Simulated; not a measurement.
Cost and result for the atomization energy of C4H12Si, SMILES `CC(C)(C)[SiH3]` (17 atoms, 16 bonds).

```xyz
17

C    -0.2295    1.4127    0.6381
C    -0.0690    0.0615   -0.0569
C     0.4878    0.2675   -1.4648
C    -1.4223   -0.6435   -0.1349
Si    1.1335   -1.0096    0.9365
H     0.7213    1.9484    0.7087
H    -0.9245    2.0469    0.0749
H    -0.6297    1.3038    1.6500
H     0.6131   -0.6809   -1.9947
H     1.4572    0.7736   -1.4481
H    -0.1978    0.8872   -2.0551
H    -1.8539   -0.8048    0.8570
H    -1.3459   -1.6155   -0.6302
H    -2.1322   -0.0357   -0.7087
H     2.4648   -0.3473    1.0294
H     0.6170   -1.2282    2.3167
H     1.3101   -2.3362    0.2821
```

Total charge 0; spin multiplicity 1. The structure was optimised at the PBE0-D4/def2-TZVP level. Program: an electronic-structure code. All runs use 4 threads of an Intel Xeon 6975P-C on a shared host. Times are those of one run each, without the atoms' runs, and a repeat can differ threefold. Electronic energies, without spin–orbit coupling; frozen cores. CCSD(T)/CBS adds CCSD(T) − MP2 in def2-TZVPP to the MP2 limit, and its time is that of the two runs behind it. T1 = 0.010.

CCSD(T)/CBS is a level of theory with its own doubt, some kJ/mol a heavy atom from the limit and from the frozen cores, so smaller differences don't rank the functionals.

```json
{"level": "revPBE-D4/def2-TZVPP", "functions": "334", "wall time": "1.9 s", "atomization (kcal/mol)": "1497.2", "difference from CCSD(T)/CBS": "-13.0", "per bond": "-0.8"}
{"level": "BLYP-D4/def2-TZVPP", "functions": "334", "wall time": "1.9 s", "atomization (kcal/mol)": "1497.6", "difference from CCSD(T)/CBS": "-12.6", "per bond": "-0.8"}
{"level": "PBE0-D4/def2-TZVPP", "functions": "334", "wall time": "2.8 s", "atomization (kcal/mol)": "1512.4", "difference from CCSD(T)/CBS": "2.2", "per bond": "0.1"}
{"level": "CAM-B3LYP-D4/def2-TZVPP", "functions": "334", "wall time": "3 s", "atomization (kcal/mol)": "1516.1", "difference from CCSD(T)/CBS": "5.9", "per bond": "0.4"}
{"level": "r2SCAN-D4/def2-TZVPP (with forces)", "functions": "334", "wall time": "3.5 s", "atomization (kcal/mol)": "1510.5", "difference from CCSD(T)/CBS": "0.3", "per bond": "0.0"}
{"level": "r2SCANh-D4/def2-TZVPP", "functions": "334", "wall time": "3.9 s", "atomization (kcal/mol)": "1506.7", "difference from CCSD(T)/CBS": "-3.5", "per bond": "-0.2"}
{"level": "CCSD(T)/def2-SVP", "functions": "134", "wall time": "4.4 s", "atomization (kcal/mol)": "1449.7", "difference from CCSD(T)/CBS": "-60.5", "per bond": "-3.8"}
{"level": "B2PLYP/def2-TZVPP", "functions": "334", "wall time": "5 s", "atomization (kcal/mol)": "1493.3", "difference from CCSD(T)/CBS": "-16.9", "per bond": "-1.1"}
{"level": "B97M-V/def2-TZVPP", "functions": "334", "wall time": "6 s", "atomization (kcal/mol)": "1512.4", "difference from CCSD(T)/CBS": "2.2", "per bond": "0.1"}
{"level": "ωB97M-V/def2-TZVPP (with forces)", "functions": "334", "wall time": "9 s", "atomization (kcal/mol)": "1512.9", "difference from CCSD(T)/CBS": "2.7", "per bond": "0.2"}
{"level": "MP2/def2-QZVPP", "functions": "658", "wall time": "29 s", "atomization (kcal/mol)": "1502.9", "difference from CCSD(T)/CBS": "-7.3", "per bond": "-0.5"}
{"level": "CCSD(T)/def2-TZVPP", "functions": "334", "wall time": "4.3 min", "atomization (kcal/mol)": "1479.5", "difference from CCSD(T)/CBS": "-30.7", "per bond": "-1.9"}
{"level": "CCSD(T)/CBS(def2)", "functions": "–", "wall time": "4.8 min", "atomization (kcal/mol)": "1510.2", "difference from CCSD(T)/CBS": "0.0", "per bond": "0.0"}
```

From BLYP to BHLYP (50 % exact exchange), in def2-TZVPP and without D4, the atomization energy moves by −2.8 kcal/mol: exact exchange takes away binding that semilocal exchange gives to molecules. At CCSD(T), def2-SVP lies −60.5 kcal/mol from the extrapolated value and def2-TZVPP −30.6 kcal/mol: correlation converges slowly with the basis, and small sets miss more of it in the bonded molecule than in its fragments. Leaving LDA and LC-ωPBE aside and taking each functional with its dispersion term where it has one, the values, not all of them listed here, spread over 37.2 kcal/mol, from BHLYP-D4 to PBE-D4. LDA lies +177.5 kcal/mol from PBE without D4, its usual overbinding.
